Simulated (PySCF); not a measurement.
Metal–ligand bonds in Cd(NH2)1–Y. Isolated molecules, 0 K electronic values unless said otherwise. One relaxed conformer stands for each flexible species; it need not be the lowest. Multiplicities are imposed; where one is given, others were not computed. Strings in code marks are SMILES.

These are B3LYP-D3(BJ)/def2-TZVP // PBE-D3(BJ)/def2-SVP (PySCF 2.14.0) values and carry that method's errors. B3LYP has the VWN-RPA correlation part, as in Gaussian. 

| species | mean distance from the central atom to its bonded neighbours (Å) | coordination number | charge on the central atom (Mulliken) (e) |
|---|---|---|---|
| ligand removed as a radical ([Cd(NH2)]) | 2.190 | 1 | 0.28 |
| Y = Cl ([Cd(NH2)(Cl)]) | 2.164 | [?] | 0.76 |
| Y = F ([Cd(NH2)(F)]) | 1.981 | 2 | 0.88 |
| Y = Br | 2.231 | 2 | [?] |
| Y = NH2 ([Cd(NH2)2]) | 2.022 | 2 | 0.75 |
| Y = CH3 | 2.070 | 2 | 0.69 |
| Y = OCH3 ([Cd(NH2)(OCH3)]) | 2.005 | 2 | [?] |
| Y = N(CH3)2 ([Cd(NH2)(N(CH3)2)]) | 2.017 | [?] | 0.68 |
| Y = SH | [?] | [?] | 0.68 |
| free radical OH | – | – | – |
| free radical NH2 | – | – | – |
| free radical N(CH3)2 (`C[N]C`) | – | – | – |

Question: Fill in the missing entries.

Answer: 
- Y = Cl ([Cd(NH2)(Cl)]), coordination number: 2
- Y = Br, charge on the central atom (Mulliken) (e): 0.72
- Y = OCH3 ([Cd(NH2)(OCH3)]), charge on the central atom (Mulliken) (e): 0.80
- Y = N(CH3)2 ([Cd(NH2)(N(CH3)2)]), coordination number: 2
- Y = SH, mean distance from the central atom to its bonded neighbours (Å): 2.192
- Y = SH, coordination number: 2
